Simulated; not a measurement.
# Nudged elastic band run: BClH₄S

The input (input.yaml):

```yaml
crystal:
  periodic: [false, false, false]
  atoms:
    - { symbol: B, position_ang: [0.034307, -0.039741, 0.108518] }
    - { symbol: Cl, position_ang: [-0.607728, 0.605129, 1.700976] }
    - { symbol: H, position_ang: [1.222138, 0.125859, -0.086429] }
    - { symbol: H, position_ang: [-0.722834, 0.045398, -0.837914] }
    - { symbol: S, position_ang: [0.070546, -2.205804, 0.247148] }
    - { symbol: H, position_ang: [-1.173548, -2.427653, 0.768786] }
    - { symbol: H, position_ang: [0.65932, -2.352088, 1.472316] }
basis:
  gaussian: { orbitals: def2-SVP }
hamiltonian:
  xc: blyp
neb:
  order_check: false
  images: 7
  f_tol: 0.05
  max_iterations: 60
  final_atoms:
    - { symbol: B, position_ang: [0.16275062, -0.57710348, -0.53948117] }
    - { symbol: Cl, position_ang: [-0.17334843, 0.16426572, 3.06199591] }
    - { symbol: H, position_ang: [1.23452824, -0.02522477, -0.59241604] }
    - { symbol: H, position_ang: [-0.87632007, -0.0467859, -0.84272579] }
    - { symbol: S, position_ang: [0.21235774, -2.28865542, 0.00550237] }
    - { symbol: H, position_ang: [-1.12251139, -2.57799487, -0.05238768] }
    - { symbol: H, position_ang: [0.0447443, -0.89740129, 2.33291341] }
  initial_path:
    images:
      - { positions_ang: [[0.034307, -0.039741, 0.108518], [-0.607728, 0.605129, 1.700976], [1.222138, 0.125859, -0.086429], [-0.722834, 0.045398, -0.837914], [0.070546, -2.205804, 0.247148], [-1.173548, -2.427653, 0.768786], [0.65932, -2.352088, 1.472316]] }
      - { positions_ang: [[0.05102095, -0.03704001, 0.07491533], [-0.46344913, 0.46900886, 1.82032086], [1.20707054, 0.06072066, -0.20350564], [-0.76427216, 0.04119399, -0.79942366], [0.04832929, -2.17341641, 0.37100446], [-1.07693893, -2.53525223, 0.5446042], [0.48044045, -2.07411486, 1.56548544]] }
      - { positions_ang: [[0.06773489, -0.03433902, 0.04131267], [-0.31917026, 0.33288871, 1.93966572], [1.19200307, -0.00441768, -0.32058227], [-0.80571032, 0.03698998, -0.76093331], [0.02611257, -2.14102881, 0.49486091], [-0.98032986, -2.64285146, 0.32042241], [0.3015609, -1.79614172, 1.65865488]] }
      - { positions_ang: [[0.08444884, -0.03163803, 0.00771], [-0.17489139, 0.19676857, 2.05901058], [1.17693561, -0.06955602, -0.43765891], [-0.84714847, 0.03278596, -0.72244297], [0.00389586, -2.10864122, 0.61871737], [-0.88372079, -2.75045068, 0.09624061], [0.12268135, -1.51816858, 1.75182432]] }
      - { positions_ang: [[0.10116279, -0.02893704, -0.02589267], [-0.03061252, 0.06064842, 2.17835544], [1.16186814, -0.13469436, -0.55473554], [-0.88858663, 0.02858195, -0.68395262], [-0.01832085, -2.07625363, 0.74257383], [-0.78711172, -2.85804991, -0.12794119], [-0.0561982, -1.24019544, 1.84499375]] }
      - { positions_ang: [[0.11655974, -0.16597865, -0.15428979], [-0.0662965, 0.08655275, 2.39926556], [1.18003317, -0.10732696, -0.56415567], [-0.88551999, 0.00973999, -0.72364591], [0.0393488, -2.12935407, 0.55830596], [-0.87096164, -2.78803615, -0.10905281], [-0.03096257, -1.1544969, 1.96697367]] }
      - { positions_ang: [[0.1319567, -0.30302026, -0.28268692], [-0.10198048, 0.11245707, 2.62017567], [1.19819819, -0.07995957, -0.57357579], [-0.88245335, -0.00910197, -0.76333921], [0.09701845, -2.18245452, 0.3740381], [-0.95481156, -2.71802239, -0.09016443], [-0.00572695, -1.06879836, 2.08895358]] }
      - { positions_ang: [[0.14735366, -0.44006187, -0.41108405], [-0.13766445, 0.1383614, 2.84108579], [1.21636321, -0.05259217, -0.58299592], [-0.87938671, -0.02794393, -0.8030325], [0.15468809, -2.23555497, 0.18977023], [-1.03866148, -2.64800863, -0.07127606], [0.01950867, -0.98309982, 2.2109335]] }
      - { positions_ang: [[0.16275062, -0.57710348, -0.53948117], [-0.17334843, 0.16426572, 3.06199591], [1.23452824, -0.02522477, -0.59241604], [-0.87632007, -0.0467859, -0.84272579], [0.21235774, -2.28865542, 0.00550237], [-1.12251139, -2.57799487, -0.05238768], [0.0447443, -0.89740129, 2.33291341]] }
```

Command:

```bash
$ dft run input.yaml --threads 2 --pin off --max-ram 3072MiB --backend cpu --events-out ev --progress --plain --runs-dir out
```

Output, in part (warnings, iteration lines, the closing report on the highest movable image, with atoms numbered from 0):

```
NEB end point (image 0): max|allowed force component| = 8.208e-3 eV/Å (the criterion of neb.relax_end_points is 1.000e-2)
NEB end point (image 8): max|allowed force component| = 1.748e-2 eV/Å (the criterion of neb.relax_end_points is 1.000e-2)
NEB iter   1: max|band force component| = 9.995e0 eV/Å  barrier→ = 3.3067 eV  barrier← = 3.1349 eV  Δτ_max = 0.1970 Å  (219 SCF iters)
NEB iter   2: max|band force component| = 4.667e0 eV/Å  barrier→ = 1.5037 eV  barrier← = 1.3319 eV  Δτ_max = 0.2000 Å  (214 SCF iters)
NEB iter   3: max|band force component| = 2.052e0 eV/Å  barrier→ = 0.9098 eV  barrier← = 0.7380 eV  Δτ_max = 0.1955 Å  (202 SCF iters)
NEB iter   4: max|band force component| = 9.487e-1 eV/Å  barrier→ = 0.6937 eV  barrier← = 0.5219 eV  Δτ_max = 0.1866 Å  (189 SCF iters)
NEB iter   5: max|band force component| = 4.578e-1 eV/Å  barrier→ = 0.6304 eV  barrier← = 0.4586 eV  CI = image 5  Δτ_max = 0.1555 Å  (183 SCF iters)
NEB iter   6: max|band force component| = 8.185e-1 eV/Å  barrier→ = 0.7162 eV  barrier← = 0.5445 eV  CI = image 5  Δτ_max = 0.0735 Å  (186 SCF iters)
NEB iter   7: max|band force component| = 2.830e-1 eV/Å  barrier→ = 0.7093 eV  barrier← = 0.5375 eV  CI = image 5  Δτ_max = 0.0282 Å  (175 SCF iters)
NEB iter   8: max|band force component| = 1.140e-1 eV/Å  barrier→ = 0.7069 eV  barrier← = 0.5351 eV  CI = image 5  Δτ_max = 0.0214 Å  (172 SCF iters)
NEB iter   9: max|band force component| = 4.600e-2 eV/Å  barrier→ = 0.7066 eV  barrier← = 0.5348 eV  CI = image 5  Δτ_max = 0.0000 Å  (359 SCF iters)
Total energy: -24090.52277346 eV, -885.3103827818 hartree
Atom 0 at     0.129957    -0.355519    -0.051022 Å, force    -0.011142    -0.023525     0.006513 eV/Å
Atom 1 at    -0.196807     0.173244     2.039280 Å, force    -0.002531     0.012889     0.007703 eV/Å
Atom 2 at     1.224948     0.089440    -0.287784 Å, force     0.000054    -0.000341    -0.004197 eV/Å
Atom 3 at    -0.866004    -0.004310    -0.631180 Å, force     0.009473     0.011044    -0.002141 eV/Å
Atom 4 at     0.246125    -2.280698     0.312770 Å, force     0.012329     0.014589    -0.006282 eV/Å
Atom 5 at    -1.086364    -2.569418     0.244333 Å, force    -0.007652    -0.007298     0.003562 eV/Å
Atom 6 at     0.030346    -1.301640     1.747003 Å, force    -0.000531    -0.007356    -0.005157 eV/Å
Dipole moment:    -0.163787    -0.290873     0.057925 e Å
```

The run converged. A vibrational analysis at the climbing image gives one clearly imaginary mode, 621i cm⁻¹: a first-order saddle point. The orbitals stay closed-shell, which can raise the energy where a bond breaks towards radicals; this wasn't checked here.

Final band (atoms are numbered from 1 in the order of the input):

| image | path coordinate (Å) | energy (kcal/mol) | B1–Cl2 (Å) | S5–H7 (Å) | Cl2–H7 (Å) |
| --- | --- | --- | --- | --- | --- |
| 0 | 0.00 | 0.0 | 1.83 | 1.37 | 3.23 |
| 1 | 0.39 | 0.3 | 1.83 | 1.37 | 3.06 |
| 2 | 0.78 | 1.2 | 1.83 | 1.36 | 2.83 |
| 3 | 1.17 | 3.5 | 1.86 | 1.37 | 2.38 |
| 4 | 1.57 | 9.7 | 1.97 | 1.45 | 1.92 |
| 5 | 1.96 | 16.3 | 2.18 | 1.75 | 1.52 |
| 6 | 2.47 | 9.1 | 2.69 | 2.19 | 1.33 |
| 7 | 2.99 | 4.7 | 3.21 | 2.52 | 1.31 |
| 8 | 3.51 | 4.0 | 3.69 | 2.72 | 1.31 |

Run time: 59 s on 2 threads of Arm Neoverse V1, with other jobs on the host, peak memory 0.15 GiB.
